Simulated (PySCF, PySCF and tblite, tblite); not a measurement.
# C₃H₆O: conformers and averaged spectra

Aim: find the conformers of C₃H₆O (`OC1CC1`), weigh them, and average their properties.

Programs: PySCF 2.14.0 with density-fitted response routines of our own, and tblite 0.8.0. All values are computed, except where a source is named. Atoms count from 0 throughout.

### Step 1. The molecule as given

10 atoms, charge 0, multiplicity 1; geometry from: MMFF94s geometry.

Bonds of the start (Å): C1–C2 1.51, C1–C3 1.50, C1–H5 1.09, C2–C3 1.52, C2–H6 1.08, C2–H7 1.08, C3–H8 1.07, C3–H9 1.08, O0–C1 1.42, O0–H4 0.96.

### Step 2. GFN2-xTB relaxation, conformer 1

Job settings and geometry (Å):

```
{"job": {"xc": "GFN2-xTB", "basis": "xTB", "kind": "relax"}, "charge": 0, "multiplicity": 1}
O     -1.741300    -0.372900    -0.088700
C     -0.548700     0.051400     0.554000
C      0.730800    -0.623600     0.112700
C      0.439000     0.811400    -0.288500
H     -1.606700    -0.598600    -1.014600
H     -0.621600     0.318500     1.609700
H      0.660500    -1.380900    -0.659500
H      1.494800    -0.796900     0.857800
H      0.190200     1.010900    -1.310300
H      1.011800     1.585200     0.205000
```

Run with:

```bash
OMP_NUM_THREADS=1 python ens_run.py task.json out
```

One launch serves the whole session.

What it wrote:

```text
step      E/eV     max force
  0    -367.53113    1.356
  1    -367.57652    0.928
  2    -367.60730    0.681
  3    -367.63428    0.254
  4    -367.63767    0.249
  5    -367.64247    0.134
  6    -367.64377    0.106
  7    -367.64484    0.092
  8    -367.64547    0.071
  9    -367.64597    0.070
 10    -367.64642    0.071
 11    -367.64696    0.070
 12    -367.64741    0.056
 13    -367.64768    0.042
 14    -367.64784    0.041
 15    -367.64801    0.042
 16    -367.64816    0.035
 17    -367.64816    0.035
 18    -367.64821    0.022
 19    -367.64825    0.013
 20    -367.64827    0.012
 21    -367.64829    0.014
 22    -367.64832    0.015
 23    -367.64833    0.008
 24    -367.64834    0.006
 25    -367.64834    0.006
 26    -367.64834    0.006
 27    -367.64835    0.005
 28    -367.64835    0.005
 29    -367.64835    0.006
 30    -367.64836    0.004
```

Hardware: 1 thread of Arm Neoverse V1, shared host.

The energy fell by 0.117 eV, and the atoms moved 0.05 Å (root mean square).

**GFN2-xTB relaxation, conformer 2**

Job settings and geometry (Å):

```
{"job": {"xc": "GFN2-xTB", "basis": "xTB", "kind": "relax"}, "charge": 0, "multiplicity": 1}
O      1.287000    -0.470500    -1.069200
C      0.569000     0.326800    -0.113700
C     -0.889800     0.459800    -0.344500
C     -0.402200    -0.416900     0.748300
H      2.065100    -0.881100    -0.666100
H      1.084600     1.171600     0.328700
H     -1.312400    -0.002200    -1.236700
H     -1.362500     1.406000    -0.073700
H     -0.487300    -1.498800     0.622300
H     -0.542700    -0.090100     1.782000
```

What it wrote:

```text
step      E/eV     max force
  0    -367.51203    1.427
  1    -367.55751    0.549
  2    -367.56984    0.434
  3    -367.58120    0.272
  4    -367.58527    0.187
  5    -367.58798    0.151
  6    -367.58960    0.105
  7    -367.59030    0.077
  8    -367.59069    0.062
  9    -367.59102    0.050
 10    -367.59127    0.042
 11    -367.59144    0.038
 12    -367.59144    0.038
 13    -367.59152    0.034
 14    -367.59172    0.033
 15    -367.59178    0.034
 16    -367.59195    0.034
 17    -367.59204    0.024
 18    -367.59212    0.027
 19    -367.59220    0.030
 20    -367.59228    0.028
 21    -367.59235    0.023
 22    -367.59241    0.024
 23    -367.59246    0.018
 24    -367.59250    0.020
 25    -367.59254    0.021
 26    -367.59258    0.021
 27    -367.59264    0.026
 28    -367.59269    0.024
 29    -367.59275    0.030
 30    -367.59282    0.033
 31    -367.59288    0.023
 32    -367.59292    0.013
 33    -367.59294    0.007
 34    -367.59294    0.005
 35    -367.59295    0.005
 36    -367.59295    0.006
 37    -367.59295    0.007
 38    -367.59296    0.006
 39    -367.59296    0.004
```

Gain 0.081 eV; displacement 0.05 Å root mean square.

### Step 3. Shieldings, conformer 1: KT2/pcSseg-1 in chloroform

Job settings and geometry (Å):

```
{"job": {"xc": "KT2", "basis": "pcSseg-1", "solvent": "chloroform", "kind": "nmr", "pop": true}, "charge": 0, "multiplicity": 1}
O     -1.764044    -0.357195    -0.023099
C     -0.543348     0.033283     0.512775
C      0.742332    -0.618181     0.105639
C      0.457642     0.809849    -0.286117
H     -1.638493    -0.587130    -0.950589
H     -0.688618     0.289946     1.553603
H      0.710107    -1.368508    -0.670925
H      1.488860    -0.808099     0.860215
H      0.235562     1.011703    -1.323948
H      1.008884     1.598988     0.199918
```

What it wrote:

```text
coarse grid: 8064 points
cycle   1  E = -196.0781950087  dE =  5.017e-01  |g| = 7.316e-01  |ddm| = 2.691e+00
cycle   2  E = -195.9110298364  dE =  1.672e-01  |g| = 1.179e+00  |ddm| = 1.526e+00
cycle   3  E = -196.1811854890  dE = -2.702e-01  |g| = 1.192e-01  |ddm| = 1.107e+00
cycle   4  E = -196.1839351472  dE = -2.750e-03  |g| = 4.906e-02  |ddm| = 1.344e-01
cycle   5  E = -196.1844991126  dE = -5.640e-04  |g| = 6.122e-03  |ddm| = 4.345e-02
cycle   6  E = -196.1845067953  dE = -7.683e-06  |g| = 1.232e-03  |ddm| = 7.242e-03
final grid: 77064 points
cycle   7  E = -196.2232672555  dE = -1.507e-04  |g| = 1.201e-02  |ddm| = 3.686e-02
cycle   8  E = -196.2232329510  dE =  3.430e-05  |g| = 1.711e-02  |ddm| = 2.315e-02
cycle   9  E = -196.2232985932  dE = -6.564e-05  |g| = 1.113e-03  |ddm| = 1.460e-02
cycle  10  E = -196.2232987703  dE = -1.771e-07  |g| = 6.006e-04  |ddm| = 1.267e-03
cycle  11  E = -196.2232988503  dE = -8.002e-08  |g| = 6.759e-05  |ddm| = 5.072e-04
cycle  12  E = -196.2232988510  dE = -6.241e-10  |g| = 3.710e-05  |ddm| = 7.553e-05
cycle  13  E = -196.2232988513  dE = -3.109e-10  |g| = 2.934e-06  |ddm| = 2.738e-05
converged SCF energy = -196.2232988513

GIAO shielding tensors (ppm)
atom      isotropic    diamagn.    paramagn.     s11        s22        s33       span
  0 O      287.963     388.708    -100.745    216.958    271.891    375.041    158.083
  1 C      133.619     246.424    -112.806     83.629    111.342    205.885    122.256
  2 C      178.150     252.810     -74.661    146.548    170.709    217.192     70.644
  3 C      178.149     252.819     -74.670    146.544    170.703    217.199     70.655
  4 H       32.086      32.362      -0.276     23.049     30.322     42.888     19.838
  5 H       28.117      29.985      -1.867     22.528     27.165     34.659     12.131
  6 H       31.402      31.266       0.136     26.260     29.086     38.859     12.599
  7 H       31.106      30.636       0.470     25.502     27.084     40.732     15.230
  8 H       31.401      31.264       0.136     26.259     29.086     38.858     12.600
  9 H       31.105      30.634       0.471     25.501     27.084     40.731     15.230
```

Run time: 8 s. Hardware: 1 thread of Arm Neoverse V1, shared host; peak memory 0.43 GiB.

Key values: HOMO -5.60 eV, LUMO 0.79 eV; dipole 1.63 D.

The fields below are evaluated on a grid from the run's orbitals.

Frontier orbitals at KT2/pcSseg-1, with the share of their density that lies nearest to each atom:

```
orbital  energy (eV)                                      lies on
   HOMO        -5.60     O0 44 %; C1 16 %; C2, C3 about 12 % each
   LUMO         0.79  H4 36 %; O0 12 %; 4 H atoms about 10 % each
```

ELF in a plane through or near 3 of the atoms.

Ten even steps from ' ' (0.00) to '@' (1.00):
```
                                                        
                                                        
                                                        
                  ..                                    
            ..++##%%**--..                              
            **@@@@@@@@##==--::..                        
            %%@@@@@@@@%%****++--..  ::==++==..          
            **@@@@@@@@##++##%%**--..**####**--..        
            ::++%%%%##++==%%@@##====%%%%%%##==::        
                ..::====++##==::++##==::##%%++::        
                ..::====++##==::++%%==--##%%++::        
            ::**%%%%%%++==%%@@##====##%%%%##==::        
            **@@@@@@@@##++##%%**--::**####**--..        
            %%@@@@@@@@@@****++--..  ::==++==..          
            **@@@@@@@@##==--::..                        
            ..++%%%%**--..                              
                  ..                                    
                                                        
                                                        
                                                        
```
The map spans 8.9 Å across and 7.7 Å up, centred on the molecule. Atoms in the plane (x, y in Å): O0 (1.8, 0.0), H7 (-1.4, 1.3), H9 (-1.4, -1.3).

log10 of the density (e/Å³) in the same plane.

Ten even steps from '0' (-4.0) to '9' (1.0):
```
0000000000000000000000000000
0000000000111000000000000000
0000001122222221100000000000
0000012233333322210000000000
0000123445554443322111000000
0000124566666654443333210000
0001235678877766555554321000
0000234677888877667766543100
0000134567888887778887543200
0000124456778888889998654200
0000124456778888889998654200
0000134567888887778887543200
0000234677888877667766543100
0001235678877766555554321000
0000124566666655443333210000
0000113445554443322110000000
0000012233333332210000000000
0000001122222221100000000000
0000000000111000000000000000
0000000000000000000000000000
```
The map spans 8.9 Å across and 7.7 Å up, centred on the molecule. Atoms in the plane (x, y in Å): O0 (1.8, 0.0), H7 (-1.4, 1.3), H9 (-1.4, -1.3).

On the surface of density 0.002 e/bohr³ the electrostatic potential runs from -1.62 V near O0 to 2.24 V near H4.

### Step 4. Single-point energy, conformer 1: B3LYP/def2-SVP in chloroform

The job, as its differences from that of step 3:

```diff
@@ -1,2 +1,2 @@
-{"job": {"xc": "KT2", "basis": "pcSseg-1", "solvent": "chloroform", "kind": "nmr", "pop": true}, "charge": 0, "multiplicity": 1}
+{"job": {"xc": "B3LYP", "basis": "def2-SVP", "solvent": "chloroform", "kind": "sp"}, "charge": 0, "multiplicity": 1}
 O     -1.764044    -0.357195    -0.023099
```

What it wrote:

```text
coarse grid: 8064 points
cycle   1  E = -192.8474082324  dE =  5.256e-01  |g| = 6.316e-01  |ddm| = 3.167e+00
cycle   2  E = -192.7919002740  dE =  5.551e-02  |g| = 8.468e-01  |ddm| = 1.331e+00
cycle   3  E = -192.9251572416  dE = -1.333e-01  |g| = 7.243e-02  |ddm| = 8.285e-01
cycle   4  E = -192.9261535418  dE = -9.963e-04  |g| = 2.911e-02  |ddm| = 8.544e-02
cycle   5  E = -192.9263591377  dE = -2.056e-04  |g| = 3.816e-03  |ddm| = 2.951e-02
cycle   6  E = -192.9263622102  dE = -3.073e-06  |g| = 9.152e-04  |ddm| = 4.981e-03
final grid: 77064 points
cycle   7  E = -192.9675767284  dE = -2.968e-05  |g| = 4.326e-03  |ddm| = 2.076e-02
cycle   8  E = -192.9675738279  dE =  2.900e-06  |g| = 5.628e-03  |ddm| = 8.821e-03
cycle   9  E = -192.9675815902  dE = -7.762e-06  |g| = 5.445e-04  |ddm| = 5.057e-03
cycle  10  E = -192.9675816410  dE = -5.083e-08  |g| = 1.529e-04  |ddm| = 5.847e-04
cycle  11  E = -192.9675816453  dE = -4.272e-09  |g| = 1.456e-05  |ddm| = 1.415e-04
cycle  12  E = -192.9675816453  dE = -3.604e-11  |g| = 5.881e-06  |ddm| = 1.851e-05
converged SCF energy = -192.9675816453
```

Wall time 2.4 s (1 thread of Arm Neoverse V1, shared host); peak memory 0.45 GiB.

Key values: HOMO -6.57 eV, LUMO 1.76 eV; dipole 1.66 D.

### Step 5. Shieldings, conformer 2: KT2/pcSseg-1 in chloroform

Job settings and geometry (Å):

```
{"job": {"xc": "KT2", "basis": "pcSseg-1", "solvent": "chloroform", "kind": "nmr", "pop": false}, "charge": 0, "multiplicity": 1}
O      1.309699    -0.377582    -1.073973
C      0.573173     0.315159    -0.116651
C     -0.896483     0.459629    -0.348796
C     -0.398152    -0.423399     0.758504
H      1.981598    -0.913350    -0.637187
H      1.108630     1.156271     0.320941
H     -1.297531    -0.020785    -1.226717
H     -1.367665     1.396917    -0.098405
H     -0.482706    -1.490459     0.620047
H     -0.521681    -0.097747     1.779710
```

What it wrote:

```text
coarse grid: 8064 points
cycle   1  E = -196.0787305905  dE =  4.977e-01  |g| = 7.375e-01  |ddm| = 2.684e+00
cycle   2  E = -195.8884061087  dE =  1.903e-01  |g| = 1.224e+00  |ddm| = 1.761e+00
cycle   3  E = -196.1842147745  dE = -2.958e-01  |g| = 1.075e-01  |ddm| = 1.314e+00
cycle   4  E = -196.1862150863  dE = -2.000e-03  |g| = 5.335e-02  |ddm| = 1.312e-01
cycle   5  E = -196.1868879323  dE = -6.728e-04  |g| = 5.642e-03  |ddm| = 4.589e-02
cycle   6  E = -196.1868944772  dE = -6.545e-06  |g| = 1.289e-03  |ddm| = 6.421e-03
final grid: 77064 points
cycle   7  E = -196.2256026100  dE = -1.488e-04  |g| = 1.250e-02  |ddm| = 3.804e-02
cycle   8  E = -196.2255626100  dE =  4.000e-05  |g| = 1.827e-02  |ddm| = 2.491e-02
cycle   9  E = -196.2256362712  dE = -7.366e-05  |g| = 1.275e-03  |ddm| = 1.593e-02
cycle  10  E = -196.2256365135  dE = -2.423e-07  |g| = 6.170e-04  |ddm| = 1.416e-03
cycle  11  E = -196.2256365967  dE = -8.324e-08  |g| = 6.763e-05  |ddm| = 5.325e-04
cycle  12  E = -196.2256365975  dE = -7.630e-10  |g| = 2.581e-05  |ddm| = 7.170e-05
converged SCF energy = -196.2256365975

GIAO shielding tensors (ppm)
atom      isotropic    diamagn.    paramagn.     s11        s22        s33       span
  0 O      280.664     387.873    -107.209    260.330    273.528    308.134     47.803
  1 C      134.982     246.252    -111.270     91.408    105.758    207.780    116.372
  2 C      176.750     251.632     -74.882    148.235    170.894    211.120     62.885
  3 C      176.442     252.468     -76.026    145.206    170.952    213.169     67.963
  4 H       30.073      31.080      -1.008     21.236     26.953     42.029     20.793
  5 H       27.722      30.283      -2.561     21.252     27.166     34.747     13.495
  6 H       30.969      30.383       0.587     26.038     28.280     38.589     12.550
  7 H       31.050      30.211       0.840     25.504     26.902     40.745     15.241
  8 H       31.278      30.965       0.313     26.225     28.676     38.934     12.709
  9 H       31.185      30.768       0.418     25.707     27.023     40.826     15.119
```

It took 4.6 s on 1 thread of Arm Neoverse V1, shared host; peak memory 0.45 GiB.

In short: HOMO -6.10 eV, LUMO 0.88 eV; dipole 1.72 D.

### Step 6. Single-point energy, conformer 2: B3LYP/def2-SVP in chloroform

The job, as its differences from that of step 5:

```diff
@@ -1,2 +1,2 @@
-{"job": {"xc": "KT2", "basis": "pcSseg-1", "solvent": "chloroform", "kind": "nmr", "pop": false}, "charge": 0, "multiplicity": 1}
+{"job": {"xc": "B3LYP", "basis": "def2-SVP", "solvent": "chloroform", "kind": "sp"}, "charge": 0, "multiplicity": 1}
 O      1.309699    -0.377582    -1.073973
```

What it wrote:

```text
coarse grid: 8064 points
cycle   1  E = -192.8488399122  dE =  5.208e-01  |g| = 6.362e-01  |ddm| = 3.158e+00
cycle   2  E = -192.7849036399  dE =  6.394e-02  |g| = 8.720e-01  |ddm| = 1.540e+00
cycle   3  E = -192.9282017602  dE = -1.433e-01  |g| = 6.402e-02  |ddm| = 9.778e-01
cycle   4  E = -192.9289125985  dE = -7.108e-04  |g| = 3.006e-02  |ddm| = 8.066e-02
cycle   5  E = -192.9291333456  dE = -2.207e-04  |g| = 3.293e-03  |ddm| = 3.021e-02
cycle   6  E = -192.9291356155  dE = -2.270e-06  |g| = 8.351e-04  |ddm| = 4.005e-03
final grid: 77064 points
cycle   7  E = -192.9703776653  dE = -2.906e-05  |g| = 4.329e-03  |ddm| = 2.242e-02
cycle   8  E = -192.9703749423  dE =  2.723e-06  |g| = 5.553e-03  |ddm| = 8.933e-03
cycle   9  E = -192.9703825391  dE = -7.597e-06  |g| = 4.575e-04  |ddm| = 5.125e-03
cycle  10  E = -192.9703825736  dE = -3.447e-08  |g| = 1.631e-04  |ddm| = 5.601e-04
cycle  11  E = -192.9703825784  dE = -4.833e-09  |g| = 1.480e-05  |ddm| = 1.600e-04
cycle  12  E = -192.9703825785  dE = -3.837e-11  |g| = 6.132e-06  |ddm| = 1.854e-05
converged SCF energy = -192.9703825785
```

Run time: 2.3 s. Hardware: 1 thread of Arm Neoverse V1, shared host; peak memory 0.46 GiB.

Key values: HOMO -7.09 eV, LUMO 1.83 eV; dipole 1.72 D.

### Step 7. Couplings, conformer 1: B3LYP/pcJ-1

Job settings and geometry (Å):

```
{"job": {"xc": "B3LYP", "basis": "pcJ-1", "kind": "j"}, "charge": 0, "multiplicity": 1}
O     -1.764044    -0.357195    -0.023099
C     -0.543348     0.033283     0.512775
C      0.742332    -0.618181     0.105639
C      0.457642     0.809849    -0.286117
H     -1.638493    -0.587130    -0.950589
H     -0.688618     0.289946     1.553603
H      0.710107    -1.368508    -0.670925
H      1.488860    -0.808099     0.860215
H      0.235562     1.011703    -1.323948
H      1.008884     1.598988     0.199918
```

What it wrote:

```text
coarse grid: 8064 points
cycle   1  E = -192.9916949649  dE =  5.340e-01  |g| = 6.711e-01  |ddm| = 2.387e+00
cycle   2  E = -192.9178218529  dE =  7.387e-02  |g| = 9.479e-01  |ddm| = 1.143e+00
cycle   3  E = -193.0748633444  dE = -1.570e-01  |g| = 8.982e-02  |ddm| = 7.221e-01
cycle   4  E = -193.0761432862  dE = -1.280e-03  |g| = 4.255e-02  |ddm| = 8.832e-02
cycle   5  E = -193.0765473644  dE = -4.041e-04  |g| = 5.548e-03  |ddm| = 3.476e-02
cycle   6  E = -193.0765532733  dE = -5.909e-06  |g| = 1.081e-03  |ddm| = 6.069e-03
final grid: 77064 points
cycle   7  E = -193.1189613707  dE = -1.030e-04  |g| = 5.433e-03  |ddm| = 1.423e-02
cycle   8  E = -193.1189566736  dE =  4.697e-06  |g| = 6.936e-03  |ddm| = 8.504e-03
cycle   9  E = -193.1189674573  dE = -1.078e-05  |g| = 8.513e-04  |ddm| = 5.235e-03
cycle  10  E = -193.1189675237  dE = -6.641e-08  |g| = 5.737e-04  |ddm| = 8.999e-04
cycle  11  E = -193.1189675804  dE = -5.671e-08  |g| = 1.864e-05  |ddm| = 3.666e-04
cycle  12  E = -193.1189675805  dE = -5.684e-11  |g| = 3.304e-06  |ddm| = 1.817e-05
converged SCF energy = -193.1189675805

Indirect spin-spin couplings (Hz)
  i      j    bonds     total        FC       PSO       DSO        SD
  0 O    1 C    1     24.984    25.268    -0.172    -0.113         -
  0 O    2 C    2      0.451     0.232     0.185     0.034         -
  0 O    3 C    2      0.448     0.228     0.185     0.034         -
  0 O    4 H    1    -73.207   -60.207   -12.662    -0.339         -
  0 O    5 H    2    -19.548   -18.902    -0.788     0.142         -
  0 O    6 H    3     -2.270    -2.060    -0.272     0.062         -
  0 O    7 H    3     -0.862    -0.918    -0.228     0.284         -
  0 O    8 H    3     -2.270    -2.060    -0.272     0.062         -
  0 O    9 H    3     -0.865    -0.921    -0.228     0.284         -
  1 C    2 C    1     16.745    17.831    -1.304     0.217         -
  1 C    3 C    1     16.737    17.823    -1.304     0.217         -
  1 C    4 H    2     -4.033    -4.232     0.730    -0.531         -
  1 C    5 H    1    190.532   189.654    -0.258     1.135         -
  1 C    6 H    2     -3.578    -3.612     0.307    -0.272         -
  1 C    7 H    2     -0.556    -0.625     0.333    -0.264         -
  1 C    8 H    2     -3.578    -3.612     0.307    -0.272         -
  1 C    9 H    2     -0.553    -0.623     0.333    -0.264         -
  2 C    3 C    1     12.062    11.895    -0.002     0.169         -
  2 C    4 H    3      1.114     1.094     0.026    -0.006         -
  2 C    5 H    2      1.001     1.042     0.307    -0.348         -
  2 C    6 H    1    163.357   161.645     0.879     0.833         -
  2 C    7 H    1    165.453   163.836     0.821     0.795         -
  2 C    8 H    2     -1.948    -2.157     0.564    -0.356         -
  2 C    9 H    2     -2.774    -3.048     0.655    -0.381         -
  3 C    4 H    3      1.109     1.089     0.026    -0.006         -
  3 C    5 H    2      1.001     1.042     0.307    -0.348         -
  3 C    6 H    2     -1.948    -2.157     0.565    -0.356         -
  3 C    7 H    2     -2.777    -3.051     0.655    -0.381         -
  3 C    8 H    1    163.356   161.644     0.879     0.833         -
  3 C    9 H    1    165.467   163.851     0.821     0.795         -
  4 H    5 H    3     15.726    15.817     4.607    -4.698         -
  4 H    6 H    4     -0.346    -0.410    -1.512     1.576         -
  4 H    7 H    4     -0.428    -0.285     1.894    -2.037         -
  4 H    8 H    4     -0.344    -0.408    -1.510     1.574         -
  4 H    9 H    4     -0.426    -0.283     1.894    -2.037         -
  5 H    6 H    3      3.599     3.711     2.762    -2.874         -
  5 H    7 H    3      7.456     7.530     0.330    -0.404         -
  5 H    8 H    3      3.598     3.710     2.762    -2.874         -
  5 H    9 H    3      7.456     7.530     0.330    -0.404         -
  6 H    7 H    2     -7.952    -8.146     3.238    -3.043         -
  6 H    8 H    3     12.590    12.620     0.345    -0.375         -
  6 H    9 H    3      7.570     7.598     2.817    -2.845         -
  7 H    8 H    3      7.568     7.596     2.817    -2.845         -
  7 H    9 H    3     11.896    11.937     0.499    -0.540         -
  8 H    9 H    2     -7.951    -8.146     3.237    -3.043         -
```

Wall time 8.8 s (1 thread of Arm Neoverse V1, shared host); peak memory 0.74 GiB.

In short: HOMO -6.75 eV, LUMO 1.05 eV; dipole 1.54 D.

[end of part 1 of 2]
